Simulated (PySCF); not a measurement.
CHCl₃, charge -1, doublet, at the geometry of the source list (a state made from the parent by changing its charge; the spin is typed, not shown lowest) (in this run its highest filled SCF level lies above zero, so its values depend strongly on the basis, on diffuse functions most of all). Base run: DF-B3LYP/cc-pVDZ (PySCF).

The PySCF input:
```python
from pyscf import gto, scf, dft

mol = gto.M(
    atom='''
Cl   -0.80000000    1.48110000   -0.43510000
C     0.00290000    0.00110000    0.11580000
Cl   -0.90250000   -1.42970000   -0.40560000
Cl    1.66890000   -0.06370000   -0.48340000
H     0.03060000    0.01120000    1.20840000
''',
    basis='cc-pvdz',
    charge=-1,
    spin=1,
    verbose=3,
)

mf = dft.UKS(mol)
mf.xc = 'b3lyp'
mf = mf.density_fit(auxbasis='def2-universal-jkfit')
mf.kernel()
```

Each row names what was changed in the base input (with any setting that the change needs).

| change | basis functions | E (Eh) | HOMO (eV) | core-seconds (rough) |
|---|---|---|---|---|
| base | 73 | -1419.29520 | 3.66 | 7 |
| basis = STO-3G | 33 | -1403.58184 | 8.23 | 4 |
| basis = pcseg-0 | 50 | -1417.50547 | 4.26 | 5 |
| basis = def2-SV(P) | 70 | -1418.78432 | 4.46 | 8 |
| basis = pcseg-1 | 73 | -1419.24496 | 3.01 | 9 |
| basis = cc-pV(D+d)Z | 88 | -1419.30444 | 3.56 | 8 |
| basis = def2-SVPD | 109 | -1418.86925 | 2.37 | 10 |
| basis = aug-cc-pVDZ | 113 | -1419.34587 | 1.72 | 10 |
| basis = aug-pcseg-1 | 113 | -1419.27224 | 1.60 | 20 |
| basis = 6-311+G(2d,p) | 138 | -1419.36893 | 2.23 | 10 |
| basis = pc-2 | 146 | -1419.39910 | 2.69 | 20 |
| basis = cc-pV(T+d)Z | 161 | -1419.38030 | 3.01 | 20 |
| basis = def2-TZVPD | 184 | -1419.38090 | 1.85 | 20 |

Totals compare only among sets that treat the same electrons; sets with core potentials leave the core out.

Open shells are given as the SCF converged; they aren't shown to be the lowest states, and a large step between rows can be another state.
